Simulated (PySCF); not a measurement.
NICS in rings of unrelated molecules.

NICS is the negative of the GIAO shielding at a point without a nucleus: at the ring centre (0) and 1 Å above and below it (1); zz is the component along the ring normal. Level: GIAO PBE0/pcSseg-1 (PySCF, non-relativistic, gas phase) on the GFN2-xTB geometries, one conformer each. Atom numbers follow the mapped SMILES.

**Question.** Order these rings by mean NICS(1)zz, lowest (most negative) first (ppm).
A. ring C1–C2–C3 in `[CH:1]1=[CH:2][CH2:3]1`
B. ring C3–N4–N5–C6–O8 in `[CH:1]#[C:2][c:3]1[n:4][n:5][c:6]([CH3:7])[o:8]1`
C. ring C5–C6–C7–C8–C9 in `[CH2:1]=[CH:2]/[P:3]=[P:4]/[CH:5]1[CH2:6][CH2:7][CH2:8][CH2:9]1`
D. ring C3–C4–N5–C6–O10 in `[CH2:1]=[CH:2][c:3]1[cH:4][n:5][c:6]([CH2:7][CH2:8][SiH3:9])[o:10]1`
E. ring C3–C4–C5–C9–Si10 in `[CH3:1][CH2:2][C:3]1=[CH:4][C:5]([NH:6][CH:7]=[O:8])=[CH:9][SiH2:10]1`
F. ring Si6–C7–Si8–Si9 in `[CH:1]#[C:2][C:3]([F:4])([F:5])[Si@@H:6]1[CH2:7][SiH2:8][SiH2:9]1`
G. ring P4–C5–C6–C7–C8–C9 in `[CH3:1][P:2]([CH3:3])[P:4]1[CH:5]=[CH:6][CH2:7][CH:8]=[CH:9]1`

**Answer.** B (-25.8), D (-22.5), A (-15.9), C (-4.1), G (-1.6), E (3.2), F (4.7).

| SMILES | ring | NICS(0) | NICS(1) | NICS(1)zz | HOMA | rms pucker (Å) | ring atoms with four or more neighbours |
| --- | --- | --- | --- | --- | --- | --- | --- |
| C#Cc1nnc(C)o1 | 5-membered ring with 2 N and O; formal bonds all aromatic | -9.9 | -10.4 | -25.8 | 0.40 | 0.00 | 0 |
| C=Cc1cnc(CC[SiH3])o1 | 5-membered ring with N and O; formal bonds all aromatic | -9.4 | -9.2 | -22.5 | 0.45 | 0.00 | 0 |
| C1=CC1 | 3-membered carbocycle; formal bonds 1 double, 2 single | -29.2 | -7.0 | -15.9 | – | 0.00 | 1 |
| C=C/P=P/C1CCCC1 | 5-membered carbocycle; formal bonds all single | -5.2 | -3.8 | -4.1 | – | 0.18 | 5 |
| CP(C)P1C=CCC=C1 | 6-membered ring with P; formal bonds 2 double, 4 single | -1.4 | -2.8 | -1.6 | – | 0.21 | 1 |
| CCC1=CC(NC=O)=C[SiH2]1 | 5-membered ring with Si; formal bonds 2 double, 3 single | 0.3 | -1.4 | 3.2 | – | 0.00 | 1 |
| C#CC(F)(F)[Si@@H]1C[SiH2][SiH2]1 | 4-membered ring with 3 Si; formal bonds all single | 1.3 | -0.9 | 4.7 | – | 0.08 | 4 |

NICS(0) gives another order. The isotropic NICS(1) gives the same order. HOMA uses Krygowski's 1993 parameters; it is left out where a ring has a four-coordinate atom, a triple bond, no multiple bond or a kind of bond without parameters. NICS(1) and NICS(1)zz are means over the two faces.

Time and hardware: 7 timed runs behind this (PBE0/pcSseg-1 NMR shielding; inputs of 7 to 21 atoms) needed 2.4 s to 2.2 min of wall time each (median 56 s), on one thread of various Arm Neoverse processors (where recorded). Some hosts were shared, so the times are rough.
